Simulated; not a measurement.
# NH₂ radical: energies up the ladder

The task, for NH₂ radical: energies up the ladder. Spin multiplicity 2.

Method: the levels named in each step.

## (1) The starting structure

Bond lengths: N1–H2 1.012 Å, N1–H3 1.012 Å. Angles: H2–N1–H3 111.4°.

Coordinates:

```xyz
3

N     0.0004    0.0717   -0.0006
H    -0.8385   -0.4941   -0.0012
H     0.8332   -0.5028    0.0091
```

## (2) A rough first relaxation, PBE-D4/def2-SVPD

input.yaml

```yaml
crystal:
  periodic: [false, false, false]
  atoms:
    - { symbol: "N", position_ang: [0.00038, 0.07174, -0.00057] }
    - { symbol: H, position_ang: [-0.83847, -0.49408, -0.00118] }
    - { symbol: H, position_ang: [0.8332, -0.50283, 0.00909] }
magnetization:
  spin_polarized: true
  initial_magnetization: 1
basis:
  gaussian: { orbitals: def2-SVPD }
hamiltonian:
  xc: pbe
  dispersion: d4
relax:
  f_tol: 0.03
  max_steps: 200
```

Command:

```console
> dft run input.yaml --threads 2 --pin off --max-ram 5120MiB --backend cpu --events-out ev --progress --plain --runs-dir out
```

What it wrote:

```text
Warning: RAYON_NUM_THREADS=2 ignored (pool sized by the plan → 2); use --threads N
The last accepted step is kept in <dir> (removed where the run ends without a failure and the disk answers)
Engine: dft, x86_64-unknown-linux-gnu
Functional definition: PBE
  parameter kappa = 0.804
  parameter beta = 0.06672455060314922
  exchange = pbe_x(kappa = kappa, mu = beta*pi^2/3)
  correlation = pbe_c(beta = beta)
303 factors; their error is unknown
mean field evaluation 1: about -1514.5468 eV, gradient 2.6e1 eV
mean field evaluation 2: about -1509.0462 eV, gradient 4.2e1 eV
mean field evaluation 4: about -1517.4740 eV, gradient 2.6e-1 eV
mean field evaluation 8: about -1517.4605 eV, gradient 2.3e-3 eV
mean field -1517.46046606 eV, -55.7656435559 hartree, gradient 1.2e-6 eV, S^2 0.752707; 0 other end points of the search recorded, 0 dependent functions left out
the calculation of the forces begins
reference -1517.46048969 eV, -55.7656444243 hartree; 5, 4 occupied and 31, 32 virtual orbitals, 303 factors
relax step   1: F+E_penalty+E_count = -1517.46661810 eV  Δ(F+E_penalty+E_count) = +0.000e0 eV  max|allowed force component| = 1.923e0 eV/Å  Δτ_max = 0.0000 Å  (25 SCF iters, accepted)
these checks for a lower state are left out or cut short: starts, cluster_reference, orbital_swaps, neighbouring_geometries, increment
303 factors; their error is unknown
mean field evaluation 16: about -1517.5249 eV, gradient 1.6e-2 eV
mean field -1517.51041695 eV, -55.7674792175 hartree, gradient 1.1e-5 eV, S^2 0.752763; 0 other end points of the search recorded, 0 dependent functions left out
the calculation of the forces begins
reference -1517.51044005 eV, -55.7674800663 hartree; 5, 4 occupied and 31, 32 virtual orbitals, 303 factors
relax step   2: F+E_penalty+E_count = -1517.51665615 eV  Δ(F+E_penalty+E_count) = -5.004e-2 eV  max|allowed force component| = 8.929e-1 eV/Å  Δτ_max = 0.0253 Å  (26 SCF iters, accepted)
these checks for a lower state are left out or cut short: starts, cluster_reference, orbital_swaps, neighbouring_geometries, increment
303 factors; their error is unknown
mean field -1517.52716047 eV, -55.7680945305 hartree, gradient 1.3e-5 eV, S^2 0.752798; 0 other end points of the search recorded, 0 dependent functions left out
the calculation of the forces begins
reference -1517.52718238 eV, -55.7680953354 hartree; 5, 4 occupied and 31, 32 virtual orbitals, 303 factors
relax step   3: F+E_penalty+E_count = -1517.53349484 eV  Δ(F+E_penalty+E_count) = -1.684e-2 eV  max|allowed force component| = 1.747e-1 eV/Å  Δτ_max = 0.0380 Å  (26 SCF iters, accepted)
these checks for a lower state are left out or cut short: starts, cluster_reference, orbital_swaps, neighbouring_geometries, increment
303 factors; their error is unknown
mean field evaluation 32: about -1517.5435 eV, gradient 1.2e-3 eV
mean field -1517.52887799 eV, -55.7681576481 hartree, gradient 1.2e-5 eV, S^2 0.752797; 0 other end points of the search recorded, 0 dependent functions left out
the calculation of the forces begins
reference -1517.52890016 eV, -55.7681584627 hartree; 5, 4 occupied and 31, 32 virtual orbitals, 303 factors
relax step   4: F+E_penalty+E_count = -1517.53519608 eV  Δ(F+E_penalty+E_count) = -1.701e-3 eV  max|allowed force component| = 6.293e-3 eV/Å  Δτ_max = 0.0092 Å  (27 SCF iters, accepted)
303 factors; their error is unknown
mean field -1517.52887799 eV, -55.7681576481 hartree, gradient 1.2e-5 eV, S^2 0.752797; 1 other end points of the search recorded, 0 dependent functions left out
the calculation of the forces begins
reference -1517.52890016 eV, -55.7681584627 hartree; 5, 4 occupied and 31, 32 virtual orbitals, 303 factors
Total energy: -1517.53521825 eV, -55.7683906482 hartree
Atom 0 at     0.000672     0.127034    -0.001009 Å, force    -0.000033    -0.006293     0.000050 eV/Å
Atom 1 at    -0.812966    -0.521862    -0.000803 Å, force    -0.003540     0.003165    -0.000047 eV/Å
Atom 2 at     0.807403    -0.530343     0.009152 Å, force     0.003573     0.003128    -0.000003 eV/Å
Dipole moment:    -0.001914    -0.362214     0.002874 e Å
```

Wall time 3.4 s (2 threads of Intel Xeon at 2.50GHz (Skylake/Cascade Lake), shared host); peak memory 0.092 GiB.

Step by step:

| step | energy from step 1 (eV) | largest force component (eV/Å) |
| --- | --- | --- |
| 1 | 0.0000 | 1.9227 |
| 2 | -0.0500 | 0.8929 |
| 3 | -0.0669 | 0.1747 |
| 4 | -0.0686 | 0.0063 |

Step 1 is the start.

Before: Bond lengths: N1–H2 1.012 Å, N1–H3 1.012 Å. Angles: H2–N1–H3 111.4°.

After: Bond lengths: N1–H2 1.041 Å, N1–H3 1.041 Å. Angles: H2–N1–H3 102.3°.

## (3) Relaxation, PBE0-D4/def2-TZVPPD

input.yaml

```yaml
crystal:
  periodic: [false, false, false]
  atoms:
    - { symbol: "N", position_ang: [0.00067228, 0.12703446, -0.00100881] }
    - { symbol: H, position_ang: [-0.81296576, -0.52186152, -0.00080301] }
    - { symbol: H, position_ang: [0.80740348, -0.53034294, 0.00915182] }
magnetization:
  spin_polarized: true
  initial_magnetization: 1
basis:
  gaussian: { orbitals: def2-TZVPPD.json }
hamiltonian:
  xc: pbe0
  dispersion: d4
relax:
  f_tol: 0.002
  max_steps: 150
```

Command:

```console
> dft run input.yaml --threads 2 --pin off --max-ram 5120MiB --backend cpu --events-out ev --progress --plain --runs-dir out
```

What it wrote:

```text
Warning: RAYON_NUM_THREADS=2 ignored (pool sized by the plan → 2); use --threads N
The last accepted step is kept in <dir> (removed where the run ends without a failure and the disk answers)
Engine: dft, x86_64-unknown-linux-gnu
Functional definition: PBE0
  parameter a = 0.25
  parameter kappa = 0.804
  parameter beta = 0.06672455060314922
  exchange = (1 - a)*pbe_x(kappa = kappa, mu = beta*pi^2/3) + a*exact_x
  correlation = pbe_c(beta = beta)
297 factors; their error is unknown
mean field evaluation 1: about -1517.2507 eV, gradient 2.3e1 eV
mean field evaluation 2: about -1516.0976 eV, gradient 2.8e1 eV
mean field evaluation 4: about -1519.4131 eV, gradient 1.4e-1 eV
mean field evaluation 8: about -1519.4143 eV, gradient 1.6e-2 eV
mean field -1519.41426770 eV, -55.8374444420 hartree, gradient 1.4e-5 eV, S^2 0.753874; 0 other end points of the search recorded, 0 dependent functions left out
the calculation of the forces begins
reference -1519.41428765 eV, -55.8374451751 hartree; 5, 4 occupied and 66, 67 virtual orbitals, 297 factors
relax step   1: F+E_penalty+E_count = -1519.41933104 eV  Δ(F+E_penalty+E_count) = +0.000e0 eV  max|allowed force component| = 7.367e-1 eV/Å  Δτ_max = 0.0000 Å  (27 SCF iters, accepted)
these checks for a lower state are left out or cut short: starts, cluster_reference, orbital_swaps, neighbouring_geometries, increment
297 factors; their error is unknown
mean field evaluation 16: about -1519.4193 eV, gradient 6.5e-1 eV
mean field -1519.42213705 eV, -55.8377336352 hartree, gradient 1.1e-5 eV, S^2 0.753814; 0 other end points of the search recorded, 0 dependent functions left out
the calculation of the forces begins
reference -1519.42215696 eV, -55.8377343671 hartree; 5, 4 occupied and 66, 67 virtual orbitals, 297 factors
relax step   2: F+E_penalty+E_count = -1519.42717099 eV  Δ(F+E_penalty+E_count) = -7.840e-3 eV  max|allowed force component| = 2.690e-1 eV/Å  Δτ_max = 0.0077 Å  (32 SCF iters, accepted)
these checks for a lower state are left out or cut short: starts, cluster_reference, orbital_swaps, neighbouring_geometries, increment
297 factors; their error is unknown
mean field -1519.42314237 eV, -55.8377705802 hartree, gradient 1.1e-5 eV, S^2 0.753789; 0 other end points of the search recorded, 0 dependent functions left out
the calculation of the forces begins
reference -1519.42316228 eV, -55.8377713119 hartree; 5, 4 occupied and 66, 67 virtual orbitals, 297 factors
relax step   3: F+E_penalty+E_count = -1519.42816038 eV  Δ(F+E_penalty+E_count) = -9.894e-4 eV  max|allowed force component| = 1.535e-2 eV/Å  Δτ_max = 0.0041 Å  (32 SCF iters, accepted)
these checks for a lower state are left out or cut short: starts, cluster_reference, orbital_swaps, neighbouring_geometries, increment
297 factors; their error is unknown
mean field evaluation 32: about -1519.4217 eV, gradient 1.9e-1 eV
mean field -1519.42317230 eV, -55.8377716799 hartree, gradient 1.1e-5 eV, S^2 0.753790; 0 other end points of the search recorded, 0 dependent functions left out
the calculation of the forces begins
reference -1519.42319221 eV, -55.8377724117 hartree; 5, 4 occupied and 66, 67 virtual orbitals, 297 factors
relax step   4: F+E_penalty+E_count = -1519.42818910 eV  Δ(F+E_penalty+E_count) = -2.871e-5 eV  max|allowed force component| = 9.389e-4 eV/Å  Δτ_max = 0.0013 Å  (33 SCF iters, accepted)
297 factors; their error is unknown
mean field -1519.42317230 eV, -55.8377716799 hartree, gradient 1.1e-5 eV, S^2 0.753790; 1 other end points of the search recorded, 0 dependent functions left out
the calculation of the forces begins
reference -1519.42319221 eV, -55.8377724117 hartree; 5, 4 occupied and 66, 67 virtual orbitals, 297 factors
Total energy: -1519.42820901 eV, -55.8379567758 hartree
Atom 0 at     0.000618     0.116810    -0.000928 Å, force     0.000005     0.000939    -0.000007 eV/Å
Atom 1 at    -0.805796    -0.516787    -0.000800 Å, force     0.000281    -0.000471     0.000005 eV/Å
Atom 2 at     0.800288    -0.525194     0.009067 Å, force    -0.000286    -0.000468     0.000002 eV/Å
Dipole moment:    -0.001952    -0.369469     0.002932 e Å
```

Run time: 8.6 s. Hardware: 2 threads of Intel Xeon at 2.50GHz (Skylake/Cascade Lake), shared host; peak memory 0.11 GiB.

Relaxation path:

```
step  energy from step 1 (eV)  largest force component (eV/Å)
   1                   0.0000                          0.7367
   2                  -0.0078                          0.2690
   3                  -0.0088                          0.0154
   4                  -0.0089                          0.0009
```

Step 1 is the start.

Before: Bond lengths: N1–H2 1.041 Å, N1–H3 1.041 Å. Angles: H2–N1–H3 102.3°.

After: Bond lengths: N1–H2 1.026 Å, N1–H3 1.026 Å. Angles: H2–N1–H3 103.1°.

## (4) Frequencies, PBE0-D4/def2-TZVPPD

input.yaml

```yaml
crystal:
  periodic: [false, false, false]
  atoms:
    - { symbol: "N", position_ang: [0.00061819, 0.11681029, -0.00092767] }
    - { symbol: H, position_ang: [-0.80579642, -0.51678679, -0.0007997] }
    - { symbol: H, position_ang: [0.80028823, -0.5251935, 0.00906737] }
magnetization:
  spin_polarized: true
  initial_magnetization: 1
basis:
  gaussian: { orbitals: def2-TZVPPD.json }
hamiltonian:
  xc: pbe0
  dispersion: d4
phonons: {}
```

Command:

```console
> dft run input.yaml --threads 2 --pin off --max-ram 5120MiB --backend cpu --events-out ev --progress --plain --runs-dir out
```

What it wrote:

```text
Warning: RAYON_NUM_THREADS=2 ignored (pool sized by the plan → 2); use --threads N
Engine: dft, x86_64-unknown-linux-gnu
Functional definition: PBE0
  parameter a = 0.25
  parameter kappa = 0.804
  parameter beta = 0.06672455060314922
  exchange = (1 - a)*pbe_x(kappa = kappa, mu = beta*pi^2/3) + a*exact_x
  correlation = pbe_c(beta = beta)
297 factors; their error is unknown
mean field evaluation 1: about -1517.2123 eV, gradient 2.4e1 eV
mean field evaluation 2: about -1516.1344 eV, gradient 2.8e1 eV
mean field evaluation 4: about -1519.4216 eV, gradient 1.4e-1 eV
mean field evaluation 8: about -1519.4232 eV, gradient 1.6e-2 eV
mean field -1519.42317230 eV, -55.8377716799 hartree, gradient 1.3e-5 eV, S^2 0.753790; 0 other end points of the search recorded, 0 dependent functions left out
the calculation of the forces begins
reference -1519.42319221 eV, -55.8377724117 hartree; 5, 4 occupied and 66, 67 virtual orbitals, 297 factors
these checks for a lower state are left out or cut short: stability, starts, cluster_reference, orbital_swaps, neighbouring_geometries, increment
297 factors; their error is unknown
mean field evaluation 16: about -1519.4216 eV, gradient 2.0e-1 eV
mean field -1519.42307997 eV, -55.8377682868 hartree, gradient 2.1e-6 eV, S^2 0.753795; 0 other end points of the search recorded, 0 dependent functions left out
the calculation of the forces begins
reference -1519.42309988 eV, -55.8377690187 hartree; 5, 4 occupied and 66, 67 virtual orbitals, 297 factors
these checks for a lower state are left out or cut short: stability, starts, cluster_reference, orbital_swaps, neighbouring_geometries, increment
297 factors; their error is unknown
mean field -1519.42308359 eV, -55.8377684199 hartree, gradient 2.1e-6 eV, S^2 0.753786; 0 other end points of the search recorded, 0 dependent functions left out
the calculation of the forces begins
reference -1519.42310350 eV, -55.8377691517 hartree; 5, 4 occupied and 66, 67 virtual orbitals, 297 factors
these checks for a lower state are left out or cut short: stability, starts, cluster_reference, orbital_swaps, neighbouring_geometries, increment
297 factors; their error is unknown
mean field evaluation 32: about -1519.4216 eV, gradient 2.0e-1 eV
mean field -1519.42312144 eV, -55.8377698111 hartree, gradient 1.2e-6 eV, S^2 0.753787; 0 other end points of the search recorded, 0 dependent functions left out
the calculation of the forces begins
reference -1519.42314136 eV, -55.8377705429 hartree; 5, 4 occupied and 66, 67 virtual orbitals, 297 factors
these checks for a lower state are left out or cut short: stability, starts, cluster_reference, orbital_swaps, neighbouring_geometries, increment
297 factors; their error is unknown
mean field -1519.42311801 eV, -55.8377696849 hartree, gradient 1.2e-6 eV, S^2 0.753794; 0 other end points of the search recorded, 0 dependent functions left out
the calculation of the forces begins
reference -1519.42313792 eV, -55.8377704167 hartree; 5, 4 occupied and 66, 67 virtual orbitals, 297 factors
these checks for a lower state are left out or cut short: stability, starts, cluster_reference, orbital_swaps, neighbouring_geometries, increment
297 factors; their error is unknown
mean field -1519.42312990 eV, -55.8377701217 hartree, gradient 1.9e-6 eV, S^2 0.753786; 0 other end points of the search recorded, 0 dependent functions left out
the calculation of the forces begins
reference -1519.42314981 eV, -55.8377708534 hartree; 5, 4 occupied and 66, 67 virtual orbitals, 297 factors
these checks for a lower state are left out or cut short: stability, starts, cluster_reference, orbital_swaps, neighbouring_geometries, increment
297 factors; their error is unknown
mean field -1519.42312555 eV, -55.8377699618 hartree, gradient 1.9e-6 eV, S^2 0.753795; 0 other end points of the search recorded, 0 dependent functions left out
the calculation of the forces begins
reference -1519.42314546 eV, -55.8377706938 hartree; 5, 4 occupied and 66, 67 virtual orbitals, 297 factors
Total energy: -1519.42820901 eV, -55.8379567758 hartree
Atom 0 at     0.000618     0.116810    -0.000928 Å, force     0.000005     0.000940    -0.000007 eV/Å
Atom 1 at    -0.805796    -0.516787    -0.000800 Å, force     0.000280    -0.000471     0.000005 eV/Å
Atom 2 at     0.800288    -0.525193     0.009067 Å, force    -0.000285    -0.000468     0.000002 eV/Å
Dipole moment:    -0.001952    -0.369469     0.002932 e Å
Vibrations: 1532.99 3402.32 3497.12 cm⁻¹, zero-point energy 0.522745 eV
```

Wall time 9.3 s (2 threads of Intel Xeon at 2.50GHz (Skylake/Cascade Lake), shared host); peak memory 0.11 GiB.

Harmonic frequencies (cm⁻¹; negative: imaginary): 1533, 3402, 3497.

## (5) Single point, PBE-D4/def2-TZVPPD

input.yaml, as its differences from that of step 4:

```diff
@@ -12,4 +12,3 @@
 hamiltonian:
-  xc: pbe0
+  xc: pbe
   dispersion: d4
-phonons: {}
```

Command:

```console
> dft run input.yaml --threads 2 --pin off --max-ram 5120MiB --backend cpu --events-out ev --progress --plain --runs-dir out
```

What it wrote:

```text
Warning: RAYON_NUM_THREADS=2 ignored (pool sized by the plan → 2); use --threads N
Engine: dft, x86_64-unknown-linux-gnu
Functional definition: PBE
  parameter kappa = 0.804
  parameter beta = 0.06672455060314922
  exchange = pbe_x(kappa = kappa, mu = beta*pi^2/3)
  correlation = pbe_c(beta = beta)
297 factors; their error is unknown
mean field evaluation 1: about -1515.5817 eV, gradient 3.0e1 eV
mean field evaluation 2: about -1507.5150 eV, gradient 5.0e1 eV
mean field evaluation 4: about -1519.2778 eV, gradient 5.5e-1 eV
mean field evaluation 8: about -1519.2735 eV, gradient 2.7e-3 eV
mean field -1519.27344915 eV, -55.8322694556 hartree, gradient 8.2e-6 eV, S^2 0.752962; 0 other end points of the search recorded, 0 dependent functions left out
reference -1519.27347635 eV, -55.8322704554 hartree; 5, 4 occupied and 66, 67 virtual orbitals, 297 factors
Total energy: -1519.27973649 eV, -55.8325005111 hartree
```

Wall time 1.3 s (2 threads of Intel Xeon at 2.50GHz (Skylake/Cascade Lake), shared host); peak memory 0.094 GiB.

## (6) Single point, r2SCAN-D4/def2-TZVPPD

input.yaml, as its differences from that of step 5:

```diff
@@ -12,3 +12,3 @@
 hamiltonian:
-  xc: pbe
+  xc: r2scan
   dispersion: d4
```

Command:

```console
> dft run input.yaml --threads 2 --pin off --max-ram 5120MiB --backend cpu --events-out ev --progress --plain --runs-dir out
```

What it wrote:

```text
Warning: RAYON_NUM_THREADS=2 ignored (pool sized by the plan → 2); use --threads N
Engine: dft, x86_64-unknown-linux-gnu
Functional definition: r2SCAN
  parameter k0 = 0.174
  parameter k1 = 0.065
  parameter a1 = 4.9479
  exchange = r2scan_x(k0 = k0, k1 = k1, a1 = a1)
  correlation = r2scan_c
297 factors; their error is unknown
mean field evaluation 1: about -1517.4447 eV, gradient 2.7e1 eV
mean field evaluation 2: about -1514.4625 eV, gradient 3.7e1 eV
mean field evaluation 4: about -1520.3940 eV, gradient 3.9e-1 eV
mean field evaluation 8: about -1520.3901 eV, gradient 3.1e-3 eV
mean field -1520.39006051 eV, -55.8733041665 hartree, gradient 1.8e-5 eV, S^2 0.755217; 0 other end points of the search recorded, 0 dependent functions left out
reference -1520.39006904 eV, -55.8733044797 hartree; 5, 4 occupied and 66, 67 virtual orbitals, 297 factors
Total energy: -1520.39155617 eV, -55.8733591308 hartree
```

Run time: 2.4 s. Hardware: 2 threads of Intel Xeon at 2.50GHz (Skylake/Cascade Lake), shared host; peak memory 0.11 GiB.

## (7) Single point, B3LYP-D4/def2-TZVPPD

input.yaml, as its differences from that of step 6:

```diff
@@ -12,3 +12,3 @@
 hamiltonian:
-  xc: r2scan
+  xc: { name: B3LYP }
   dispersion: d4
```

Command:

```console
> dft run input.yaml --threads 2 --pin off --max-ram 5120MiB --backend cpu --events-out ev --progress --plain --runs-dir out
```

What it wrote:

```text
Warning: RAYON_NUM_THREADS=2 ignored (pool sized by the plan → 2); use --threads N
Engine: dft, x86_64-unknown-linux-gnu
Functional definition: B3LYP
  parameter a0 = 0.2
  parameter ax = 0.72
  parameter ac = 0.81
  exchange = (1 - a0 - ax)*slater_x + ax*b88_x + a0*exact_x
  correlation = (1 - ac)*vwn_rpa_c + ac*lyp_c
297 factors; their error is unknown
mean field evaluation 1: about -1518.5795 eV, gradient 2.6e1 eV
mean field evaluation 2: about -1516.1145 eV, gradient 3.4e1 eV
mean field evaluation 4: about -1521.3310 eV, gradient 1.8e-1 eV
mean field evaluation 8: about -1521.3310 eV, gradient 3.0e-3 eV
mean field -1521.33104805 eV, -55.9078848206 hartree, gradient 1.1e-5 eV, S^2 0.753253; 0 other end points of the search recorded, 0 dependent functions left out
reference -1521.33121112 eV, -55.9078908135 hartree; 5, 4 occupied and 66, 67 virtual orbitals, 297 factors
Total energy: -1521.34116069 eV, -55.9082564532 hartree
```

Wall time 2.3 s (2 threads of Intel Xeon at 2.50GHz (Skylake/Cascade Lake), shared host); peak memory 0.095 GiB.

## (8) Single point, wB97M-V/def2-TZVPPD

input.yaml, as its differences from that of step 7:

```diff
@@ -12,3 +12,2 @@
 hamiltonian:
-  xc: { name: B3LYP }
-  dispersion: d4
+  xc: { name: wB97M-V }
```

Command:

```console
> dft run input.yaml --threads 2 --pin off --max-ram 5120MiB --backend cpu --events-out ev --progress --plain --runs-dir out
```

What it wrote:

```text
Warning: RAYON_NUM_THREADS=2 ignored (pool sized by the plan → 2); use --threads N
Engine: dft, x86_64-unknown-linux-gnu
Functional definition: wB97M-V
  parameter omega = 0.3/bohr
  parameter cx = 0.15
  parameter cx01 = 1.007
  parameter cx10 = 0.259
  parameter css00 = 0.443
  parameter css04 = -1.437
  parameter css10 = -4.535
  parameter css20 = -3.390
  parameter css43 = 4.278
  parameter cos00 = 1.000
  parameter cos10 = 1.358
  parameter cos20 = 2.924
  parameter cos21 = -8.812
  parameter cos60 = -1.390
  parameter cos61 = 9.142
  parameter b = 6.0
  parameter c = 0.01
  gx(w, u) = 1 - cx + cx01*u + cx10*w
  gss(w, u) = css00 + css04*u^4 + css10*w + css20*w^2 + css43*w^4*u^3
  gos(w, u) = cos00 + cos10*w + (cos20 + cos21*u)*w^2 + (cos60 + cos61*u)*w^6
  exchange = spin_sum(e_x_unif_sr(omega)*gx(b97_w, b97_u_x)) + cx*exact_x_sr(omega) + exact_x_lr(omega)
  correlation = spin_sum(e_c_pw_mod_same_spin*gss(b97_w, b97_u_same))
      + integral(e_c_pw_mod_opposite_spin*gos(b97_w_opposite, b97_u_opposite)) + vv10(b, c)
297 factors; their error is unknown
91 factors; integrals over basis functions are off by at most 1.9e-5 eV
mean field evaluation 1: about -1519.0045 eV, gradient 1.9e1 eV
mean field evaluation 2: about -1519.5518 eV, gradient 1.5e1 eV
mean field evaluation 4: about -1520.4435 eV, gradient 1.4e-1 eV
mean field evaluation 8: about -1520.4429 eV, gradient 2.1e-2 eV
mean field -1520.44293087 eV, -55.8752471163 hartree, gradient 2.8e-5 eV, S^2 0.753226; 0 other end points of the search recorded, 0 dependent functions left out
reference -1520.44296189 eV, -55.8752482563 hartree; 5, 4 occupied and 66, 67 virtual orbitals, 297 factors
Total energy: -1520.44296189 eV, -55.8752482563 hartree
```

Wall time 3.2 s (2 threads of Intel Xeon at 2.50GHz (Skylake/Cascade Lake), shared host); peak memory 0.14 GiB.

(Part 1 of 2 ends here.)
